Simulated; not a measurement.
An input meant for B(H2O)H3 (BOH5) (charge 0, singlet).

```yaml
crystal:
  periodic: [false, false, false]
  atoms:
    - {symbol: B, position_ang: [0.065605, -0.109518, -0.711527]}
    - {symbol: O, position_ang: [0.090180, -0.135542, 0.998872]}
    - {symbol: H, position_ang: [-0.826820, -0.132254, 1.305041]}
    - {symbol: H, position_ang: [0.485668, 0.694011, 1.299004]}
    - {symbol: H, position_ang: [1.239143, -0.065833, -0.969201]}
    - {symbol: H, position_ang: [-0.560331, 0.893656, -0.961903]}
    - {symbol: H, position_ang: [-0.493434, -1.144508, -0.960274]}
basis:
  gaussian: {orbitals: def2-mTZVPP}
magnetization: {spin_polarized: true, initial_magnetization: 1}
hamiltonian: {xc: {name: B2PLYP}}
scf: {omitted_lower_state_checks: [starts]}
output: {forces: true}
```

```sh
$ dft run in.yaml --threads 4 --pin off --events-out ev --progress --plain --max-ram 3916MiB
```

It prints (some lines left out):

```
Error: a molecule whose nuclei and cores have a total charge of 18 cannot have a net charge of 0 together with 1 unpaired electrons
```

(1) Something in this input is off. What?

Results:

(1) The number of unpaired electrons doesn't fit the electron count. The program refused the input.

Cost: the calculation behind this (7 atoms in its input) lasted 0.05 s of wall time on 4 threads of Arm Neoverse V1. The host was shared with other jobs. The program was a development build.
